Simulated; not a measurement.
# CH6Si (methylsilane): RPA@PBE0/def2-TZVP

Aim: the energy change on altering one bond length of CH6Si (methylsilane) at RPA@PBE0/def2-TZVP, from 2 runs. 

The calculation is run with an electronic-structure code.

45 further runs of the same task are left out: 45 set aside as unsound or not needed.

### 1 The molecule

CH6Si has 8 atoms, charge 0, and is taken as a singlet. SMILES: `C[SiH3]`. Geometry: relaxed at PBE0-D4/def2-TZVP.

Bond lengths: C1–Si2 1.871 Å, C1–H3 1.092 Å, C1–H4 1.092 Å, C1–H5 1.092 Å, Si2–H6 1.488 Å, Si2–H7 1.488 Å, Si2–H8 1.488 Å. Some angles: C1–Si2–H6 110.7°, C1–Si2–H7 110.7°, C1–Si2–H8 110.7°, Si2–C1–H3 110.8°, Si2–C1–H4 110.8°, Si2–C1–H5 110.8°, H6–Si2–H7 108.2°, H6–Si2–H8 108.2°, H7–Si2–H8 108.2°, H3–C1–H4 108.1°.

### 2 A single-point energy at RPA@PBE0/def2-TZVP

The input, molecule.yaml:

```yaml
crystal:
  periodic: [false, false, false]
  atoms:
    - {symbol: C, position_ang: [-0.181500, 0.239740, -0.940300]}
    - {symbol: Si, position_ang: [0.162420, -0.214550, 0.841500]}
    - {symbol: H, position_ang: [-1.240470, 0.112510, -1.175580]}
    - {symbol: H, position_ang: [0.395470, -0.391420, -1.619800]}
    - {symbol: H, position_ang: [0.086600, 1.280720, -1.133860]}
    - {symbol: H, position_ang: [-0.624960, 0.646220, 1.765390]}
    - {symbol: H, position_ang: [1.605560, -0.040010, 1.159870]}
    - {symbol: H, position_ang: [-0.203110, -1.633210, 1.102780]}
basis:
  gaussian:
    orbitals: def2-TZVP
hamiltonian:
  xc: pbe0
correlation:
  method: rpa
  frozen_orbitals: {C: 1, H: 0, Si: 5}
accuracy: high
```

Run with:

```bash
$ dft run molecule.yaml --threads 1 --pin off --max-ram 3480MiB --events-out events.jsonl --progress --plain --runs-dir runs
```

Output:

```text
Warning: RAYON_NUM_THREADS=1 ignored (pool sized by the plan → 1); use --threads N
Functional definition: PBE0
  name "PBE0"
  parameter a = 0.25
  parameter kappa = 0.804
  parameter beta = 0.06672455060314922
  exchange = (1 - a)*pbe_x(kappa = kappa, mu = beta*pi^2/3) + a*exact_x
  correlation = pbe_c(beta = beta)
1981 factors; integrals over basis functions are off by at most 3.8e-9 eV
mean field evaluation 1: about -9003.5339 eV, gradient 4.6e1 eV
mean field evaluation 2: about -9003.5301 eV, gradient 4.6e1 eV
mean field evaluation 4: about -9008.2950 eV, gradient 3.5e0 eV
mean field evaluation 8: about -9008.3314 eV, gradient 6.4e-2 eV
mean field evaluation 16: about -9008.3314 eV, gradient 2.8e-6 eV
mean field -9008.33135928 eV, -331.0500713871 hartree, gradient 1.8e-8 eV, S^2 0.000000; 0 other end points of the search recorded, 0 dependent functions left out
6 core orbitals not correlated: weight in the atoms' cores, before any rotation towards them, 1.000 or more for the frozen orbitals, at most 0.000 for the correlated occupied ones
reference -8988.08035576 eV, -330.3058607345 hartree; 7, 7 occupied and 91, 91 virtual orbitals, 1981 factors
Total energy: -9002.00456489 eV, -330.8175659818 hartree
```

Run time: 11 s. Hardware: 1 thread of Arm Neoverse V2, shared host; peak memory 0.36 GiB.

### 3 The distorted shape at the same level

The input, molecule.yaml:

```yaml
crystal:
  periodic: [false, false, false]
  atoms:
    - {symbol: C, position_ang: [-0.456629, 0.603163, -2.365704]}
    - {symbol: Si, position_ang: [0.162420, -0.214550, 0.841500]}
    - {symbol: H, position_ang: [-1.515599, 0.475933, -2.600984]}
    - {symbol: H, position_ang: [0.120341, -0.027997, -3.045204]}
    - {symbol: H, position_ang: [-0.188529, 1.644143, -2.559264]}
    - {symbol: H, position_ang: [-0.624960, 0.646220, 1.765390]}
    - {symbol: H, position_ang: [1.605560, -0.040010, 1.159870]}
    - {symbol: H, position_ang: [-0.203110, -1.633210, 1.102780]}
basis:
  gaussian:
    orbitals: def2-TZVP
magnetization:
  spin_polarized: false
hamiltonian:
  xc: {name: PBE0}
correlation:
  method: rpa
  frozen_orbitals: {C: 1, H: 0, Si: 5}
accuracy: high
```

Run with:

```bash
$ dft run molecule.yaml --threads 1 --pin off --max-ram 3480MiB --events-out events.jsonl --progress --plain --runs-dir runs
```

Output, shortened:

```text
Warning: RAYON_NUM_THREADS=1 ignored (pool sized by the plan → 1); use --threads N
[... 2 set-up lines as earlier in the session ...]
[...]
1913 factors; integrals over basis functions are off by at most 2.0e-8 eV
[...]
mean field -9004.23348677 eV, -330.8994773502 hartree, gradient 9.3e-8 eV, S^2 0.000000; 0 other end points of the search recorded, 0 dependent functions left out; unrestricted orbitals would lower it
unrestricted determinant -8985.32674555 eV, -330.2046674257 hartree, S^2 0.8884
6 core orbitals not correlated: weight in the atoms' cores, before any rotation towards them, 1.000 or more for the frozen orbitals, at most 0.000 for the correlated occupied ones
reference -8983.36882041 eV, -330.1327150041 hartree; 7, 7 occupied and 91, 91 virtual orbitals, 1913 factors
Total energy: -8998.05637630 eV, -330.6724727273 hartree
```

Run time: 12 s. Hardware: 1 thread of Arm Neoverse V2, shared host; peak memory 0.37 GiB.

### 4 Outcome

At RPA@PBE0/def2-TZVP, 6 core orbitals frozen:

```
                                                          quantity          value
                                         first shape: total energy  -330.81757 Eh
                     first shape: RPA correlation energy (valence)     -511.7 mEh
                                     distorted shape: total energy  -330.67247 Eh
                 distorted shape: RPA correlation energy (valence)     -539.8 mEh
energy change with the C1–Si2 bond stretched from 1.871 to 3.367 Å       3.948 eV
```

**Reading.** One bond (distorted shape) is far stretched, which a spin-restricted single reference describes badly; a broken-symmetry solution may lie lower. With the C1–Si2 bond stretched from 1.871 to 3.367 Å the energy rises by 3.95 eV (91 kcal/mol). The first shape isn't relaxed at this level, so the change isn't measured from a minimum. A restricted reference can't describe the breaking bond well at this length. The restricted solution (distorted shape) is unstable to spin breaking: an unrestricted one lies lower.
